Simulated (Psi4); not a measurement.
# BHLYP/def2-SVP run of C3H5F (allyl fluoride), part 2 of 2

Psi4 1.11. The steps go on from the part before.

### Step 3. The triplet at the same level

Contents of input.dat:

```
memory 1600 mb

molecule geom {
  0 3
  C
  C 1 R2
  C 2 R3 1 A3
  F 3 R4 2 A4 1 D4
  H 1 R5 2 A5 3 D5
  H 1 R6 5 A6 2 D6
  H 2 R7 1 A7 5 D7
  H 3 R8 4 A8 2 D8
  H 3 R9 8 A9 4 D9

  R2 = 1.324191
  R3 = 1.48608
  A3 = 123.55492
  R4 = 1.387265
  A4 = 110.3456
  D4 = 126.14046
  R5 = 1.08355
  A5 = 121.72294
  D5 = 177.89256
  R6 = 1.085759
  A6 = 116.94543
  D6 = 179.63325
  R7 = 1.087109
  A7 = 120.55705
  D7 = -0.9041
  R8 = 1.095791
  A8 = 106.90686
  D8 = -120.88558
  R9 = 1.093755
  A9 = 108.98446
  D9 = 116.71624
  symmetry c1
  no_reorient
  no_com
}

set {
  reference uks
  puream true
  e_convergence 1e-09
  d_convergence 1e-08
  scf_type pk
  dft_radial_points 99
  dft_spherical_points 590
  maxiter 200
}

result, w = energy('bhhlyp/def2-SVP', return_wfn=True)
```

Run with:

```bash
$ psi4 -i input.dat -o output.dat -n 1
```

output.dat:

```text
Psi4 1.11 release

   => Loading Basis Set <=

    Name: DEF2-SVP
    Role: ORBITAL
    Keyword: BASIS

         ---------------------------------------------------------
                                   SCF
                              UKS Reference
                        1 Threads,   1525 MiB Core
         ---------------------------------------------------------

  ==> Geometry <==

    Molecular point group: c1
    Full point group: C1

    Geometry (in Angstrom), charge = 0, multiplicity = 3:

       Center              X                  Y                   Z               Mass
    ------------   -----------------  -----------------  -----------------  -----------------
         C           -0.318284077260     0.674780113473    -1.742940375354    12.000000000000
         C           -0.318284077260     0.674780113473    -0.418749375354    12.000000000000
         C           -0.318284077260    -0.563654147968     0.402660599316    12.000000000000
         F            0.732140681508    -0.541589764447     1.308544239401    18.998403162730
         H           -0.352177023643     1.595825060247    -2.312684244744     1.007825032230
         H           -0.290371037783    -0.252234837558    -2.307508129368     1.007825032230
         H           -0.337943567875     1.610708627198     0.133932539953     1.007825032230
         H           -1.241338793761    -0.648610948591     0.987049380911     1.007825032230
         H           -0.210414241807    -1.453885536225    -0.223559948084     1.007825032230

  Running in c1 symmetry.

  Rotational constants: A =      0.94289  B =      0.14308  C =      0.13850 [cm^-1]
  Rotational constants: A =  28267.25633  B =   4289.34262  C =   4152.16225 [MHz]
  Nuclear repulsion =  114.580614677986702

  Charge       = 0
  Multiplicity = 3
  Electrons    = 32
  Nalpha       = 17
  Nbeta        = 15

  ==> Algorithm <==

  SCF Algorithm Type is PK.
  DIIS enabled.
  MOM disabled.
  Fractional occupation disabled.
  Guess Type is SAD.
  Energy threshold   = 1.00e-09
  Density threshold  = 1.00e-08
  Integral threshold = 1.00e-12

  ==> Primary Basis <==

  Basis Set: DEF2-SVP
    Blend: DEF2-SVP
    Number of shells: 39
    Number of basis functions: 81
    Number of Cartesian functions: 85
    Spherical Harmonics?: true
    Max angular momentum: 2

  ==> DFT Potential <==

   => LibXC <=

    Version 7.1.2

   => Composite Functional: BHANDHLYP <=

    BHandHLYP Hyb-GGA Exchange-Correlation Functional

    Defined through Gaussian implementation.

    Deriv               =              1
    GGA                 =           TRUE
    Meta                =          FALSE

    Exchange Hybrid     =           TRUE
    MP2 Hybrid          =          FALSE

   => Exchange Functionals <=

    0.5000         Becke 88

   => Exact (HF) Exchange <=

    0.5000               HF

   => Correlation Functionals <=

    1.0000   Lee, Yang & Parr

   => LibXC Density Thresholds  <==

    XC_HYB_GGA_XC_BHANDHLYP:  1.00E-15

   => Molecular Quadrature <=

    Radial Scheme          =       TREUTLER
    Pruning Scheme         =           NONE
    Nuclear Scheme         =       TREUTLER

    Blocking Scheme        =         OCTREE
    BS radius alpha        =              1
    Pruning alpha          =              1
    Radial Points          =             99
    Spherical Points       =            590
    Total Points           =         497499
    Total Blocks           =           3526
    Max Points             =            256
    Max Functions          =             80
    Weights Tolerance      =       1.00E-15

  ==> Integral Setup <==

  Using in-core PK algorithm.
   Calculation information:
      Number of atoms:                   9
      Number of AO shells:              39
      Number of primitives:             73
      Number of atomic orbitals:        85
      Number of basis functions:        81

      Integral cutoff                 1.00e-12
      Number of threads:                 1

  Performing in-core PK
  Using 11032362 doubles for integral storage.
  We computed 290752 shell quartets total.
  Whereas there are 304590 unique shell quartets.

  ==> DiskJK: Disk-Based J/K Matrices <==

    J tasked:                  Yes
    K tasked:                  Yes
    wK tasked:                  No
    Memory [MiB]:              328
    Schwarz Cutoff:          1E-12

  Cached 50.0% of DFT collocation blocks in 0.484 [GiB].

  Minimum eigenvalue in the overlap matrix is 2.4449548614E-03.
  Reciprocal condition number of the overlap matrix is 4.4044104340E-04.
    Using symmetric orthogonalization.

  ==> Pre-Iterations <==

  SCF Guess: Superposition of Atomic Densities via on-the-fly atomic UHF (no occupation information).

   -------------------------
    Irrep   Nso     Nmo
   -------------------------
     A         81      81
   -------------------------
    Total      81      81
   -------------------------

  ==> Iterations <==

                        Total Energy        Delta E     RMS |[F,P]|

   @UKS iter SAD:  -216.22859931918873   -2.16229e+02   0.00000e+00
   @UKS iter   1:  -216.45077635249052   -2.22177e-01   7.04400e-03 DIIS/ADIIS
   @UKS iter   2:  -216.51168162971541   -6.09053e-02   6.81491e-03 DIIS/ADIIS
   @UKS iter   3:  -216.68965275209501   -1.77971e-01   8.50570e-04 DIIS/ADIIS
   @UKS iter   4:  -216.69593804698468   -6.28529e-03   5.38527e-04 DIIS/ADIIS
   @UKS iter   5:  -216.69803429846860   -2.09625e-03   1.93455e-04 DIIS/ADIIS
   @UKS iter   6:  -216.69836674847770   -3.32450e-04   8.72450e-05 DIIS
   @UKS iter   7:  -216.69842188466748   -5.51362e-05   2.58560e-05 DIIS
   @UKS iter   8:  -216.69843059954940   -8.71488e-06   8.95882e-06 DIIS
   @UKS iter   9:  -216.69843176907156   -1.16952e-06   3.31513e-06 DIIS
   @UKS iter  10:  -216.69843193242437   -1.63353e-07   1.18143e-06 DIIS
   @UKS iter  11:  -216.69843195531649   -2.28921e-08   4.13795e-07 DIIS
   @UKS iter  12:  -216.69843195867657   -3.36007e-09   1.32341e-07 DIIS
   @UKS iter  13:  -216.69843195897502   -2.98456e-10   4.91669e-08 DIIS
   @UKS iter  14:  -216.69843195900734   -3.23155e-11   1.24689e-08 DIIS
   @UKS iter  15:  -216.69843195900987   -2.52953e-12   4.08864e-09 DIIS
  Energy and wave function converged.

  ==> Post-Iterations <==

   Electrons on quadrature grid:
      Nalpha   =   17.0000001997 ; deviation = 1.997e-07
      Nbeta    =   15.0000003161 ; deviation = 3.161e-07
      Ntotal   =   32.0000005157 ; deviation = 5.157e-07

   @Spin Contamination Metric:   8.334087938E-03
   @S^2 Expected:                2.000000000E+00
   @S^2 Observed:                2.008334088E+00
   @S   Expected:                1.000000000E+00
   @S   Observed:                1.000000000E+00

    Orbital Energies [Eh]
    ---------------------

    Alpha Occupied:

       1A    -25.271792     2A    -10.669160     3A    -10.601612
       4A    -10.600569     5A     -1.315405     6A     -0.939518
       7A     -0.794891     8A     -0.672597     9A     -0.590115
      10A     -0.574418    11A     -0.556628    12A     -0.517666
      13A     -0.467508    14A     -0.436342    15A     -0.409549
      16A     -0.403356    17A     -0.172595

    Alpha Virtual:

      18A      0.110508    19A      0.120890    20A      0.138159
      21A      0.178466    22A      0.188307    23A      0.212918
      24A      0.306452    25A      0.390557    26A      0.441036
      27A      0.479773    28A      0.488721    29A      0.526035
      30A      0.561543    31A      0.589724    32A      0.614807
      33A      0.682713    34A      0.702060    35A      0.715000
      36A      0.727941    37A      0.738991    38A      0.749795
      39A      0.773133    40A      0.861474    41A      0.911773
      42A      1.157842    43A      1.195438    44A      1.268705
      45A      1.280506    46A      1.310862    47A      1.408865
      48A      1.472207    49A      1.525132    50A      1.695657
      51A      1.709167    52A      1.738332    53A      1.790811
      54A      1.815924    55A      1.841786    56A      1.876186
      57A      1.890622    58A      1.943127    59A      1.980223
      60A      2.001389    61A      2.019196    62A      2.084455
      63A      2.191893    64A      2.270041    65A      2.307758
      66A      2.372879    67A      2.473270    68A      2.516188
      69A      2.600169    70A      2.650554    71A      2.828133
      72A      2.890413    73A      2.916249    74A      3.035462
      75A      3.146890    76A      3.270167    77A      3.280920
      78A      3.408144    79A      3.511329    80A      3.541450
      81A      3.919698

    Beta Occupied:

       1A    -25.269687     2A    -10.670501     3A    -10.584709
       4A    -10.583711     5A     -1.309844     6A     -0.885755
       7A     -0.772578     8A     -0.640834     9A     -0.580057
      10A     -0.559287    11A     -0.547571    12A     -0.506289
      13A     -0.458121    14A     -0.412599    15A     -0.401712

    Beta Virtual:

      16A     -0.112017    17A      0.107175    18A      0.114561
      19A      0.124616    20A      0.148122    21A      0.184064
      22A      0.195652    23A      0.228200    24A      0.320922
      25A      0.400739    26A      0.456474    27A      0.484005
      28A      0.504670    29A      0.553289    30A      0.600680
      31A      0.623595    32A      0.678549    33A      0.703144
      34A      0.714836    35A      0.725530    36A      0.739686
      37A      0.755508    38A      0.757762    39A      0.780808
      40A      0.865944    41A      0.931072    42A      1.161654
      43A      1.212686    44A      1.284469    45A      1.305876
      46A      1.359112    47A      1.411865    48A      1.474300
      49A      1.540008    50A      1.699446    51A      1.719215
      52A      1.749457    53A      1.797060    54A      1.823008
      55A      1.859473    56A      1.898979    57A      1.913637
      58A      1.965261    59A      1.985471    60A      2.003308
      61A      2.049318    62A      2.106693    63A      2.214819
      64A      2.288155    65A      2.324873    66A      2.389355
      67A      2.508059    68A      2.530389    69A      2.640700
      70A      2.670599    71A      2.833950    72A      2.903882
      73A      2.922172    74A      3.044175    75A      3.154789
      76A      3.271881    77A      3.282927    78A      3.415991
      79A      3.515032    80A      3.545657    81A      3.923086

    Final Occupation by Irrep:
              A
    DOCC [    15 ]
    SOCC [     2 ]
    NA   [    17 ]
    NB   [    15 ]

  @UKS Final Energy:  -216.69843195900987

   => Energetics <=

    Nuclear Repulsion Energy =            114.5806146779867021
    One-Electron Energy =                -522.7221254361720639
    Two-Electron Energy =                 206.2629116800831071
    DFT Exchange-Correlation Energy =     -14.8198328809076241
    Empirical Dispersion Energy =           0.0000000000000000
    VV10 Nonlocal Energy =                  0.0000000000000000
    Total Energy =                       -216.6984319590098664

  UHF NO Occupations:
  HONO-2 :   15  A 1.9981845
  HONO-1 :   16  A 1.0000000
  HONO-0 :   17  A 1.0000000
  LUNO+0 :   18  A 0.0018155
  LUNO+1 :   19  A 0.0012965
  LUNO+2 :   20  A 0.0003662
  LUNO+3 :   21  A 0.0003041

Computation Completed

Properties will be evaluated at   0.000000,   0.000000,   0.000000 [a0]

Properties computed using the SCF density matrix

 Multipole Moments:

 ------------------------------------------------------------------------------------
     Multipole            Electronic (a.u.)      Nuclear  (a.u.)        Total (a.u.)
 ------------------------------------------------------------------------------------

 L = 1.  Multiply by 2.5417464519 to convert [e a0] to [Debye]
 Dipole X            :          2.3947021           -2.9708232           -0.5761211
 Dipole Y            :         -1.2372369            1.3094497            0.0722128
 Dipole Z            :          4.2028062           -4.7244044           -0.5215982
 Magnitude           :                                                    0.7805094

 ------------------------------------------------------------------------------------

	total time  =         24 seconds =       0.40 minutes

    Psi4 run time: 0:00:23.86
```

Wall time 25 s (1 thread of AMD EPYC 9R14 (Zen 4), shared host); peak memory 0.83 GiB.

### Step 4. Outcome

What follows sums up all 2 parts.

Level: BHLYP/def2-SVP.

| quantity | value |
| --- | --- |
| singlet: total energy | -216.85623 Eh |
| singlet: dipole moment | 1.96 D |
| singlet: HOMO energy | -8.99 eV |
| singlet: LUMO energy | 1.21 eV |
| singlet: HOMO–LUMO gap | 10.20 eV |
| triplet: total energy | -216.69843 Eh |
| triplet: dipole moment | 1.98 D |
| triplet: HOMO energy (highest over α and β) | -4.70 eV |
| triplet: LUMO energy (lowest over α and β) | -3.05 eV |
| triplet: ⟨S²⟩ | 2.008 |
| vertical energy of the triplet above the singlet | 4.294 eV |

In words: At this shape the triplet lies 4.29 eV (414 kJ/mol) above the singlet. Mulliken charges (singlet) run from -0.33 on F4 to +0.37 on C3.
